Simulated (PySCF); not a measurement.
PySCF input:

```python
from pyscf import gto, scf, dft

mol = gto.M(
    atom='''
    N    -0.00000000   -0.00000000   -0.61062679
    O     0.00000000    0.00000000    0.53429844
    ''',
    basis='def2-tzvpd',
    charge=0,
    spin=1,
    symmetry='C2v',
    verbose=4,
)

mf = dft.UKS(mol, xc='bp86').density_fit(auxbasis='def2-universal-jkfit')
mf.grids.level = 3
mf.conv_tol = 1e-9
mf.max_cycle = 100
mf.max_memory = 1500
mf.kernel()
if not mf.converged:
    mf = mf.newton()
    mf.kernel(mf.make_rdm1())
mf.analyze()
```

Predict the final energy.

-129.95282 Eh (BP86/def2-TZVPD).
